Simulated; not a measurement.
`NC=C=S` → `CN=C=S`  (isomerisation)

Gas-phase electronic energies from the program, PBE0-D4/def2-TZVP geometries. CBS: MP2 limit from def2 TZ/QZ plus the TZ coupled-cluster correction, frozen cores. This one scheme is used for every species. Functionals use def2-TZVPP. One conformer a species, not always the lowest.

```csv
level,ΔE (kcal/mol)
BHLYP-D4,-29.1
CAM-B3LYP,-29.2
```

Task: What does CCSD(T)/CBS give? (Best estimate.)

Result: The calculation gave: -26.7 kcal/mol. The listed levels differ from it by -2.4, -2.5 kcal/mol.

Largest T1 diagnostic among the species: 0.016.

Leaving LDA and LC-ωPBE aside and taking each functional with its dispersion term where it has one, the values, not all of them listed here, spread over 2.6 kcal/mol, from PBE-QIDH to ωB97M-V. At CCSD(T), def2-SVP lies −4.4 kcal/mol from the extrapolated value and def2-TZVPP −1.0 kcal/mol.

CCSD(T)/CBS has its own doubt, a few kJ/mol and more with outer-core shells, so smaller differences from it don't rank the levels.

Wall times of runs on species here (7 atoms): CCSD(T)/def2-SVP single point (2 runs), 2 to 2.3 s each; PBE0-D4/def2-TZVP vibrational analysis (2 runs), 75 to 78 s each. They ran on 2 threads of AMD EPYC 7R13 or Intel Xeon Platinum 8488C. The hosts were shared, so the times are rough. The program was a development build.
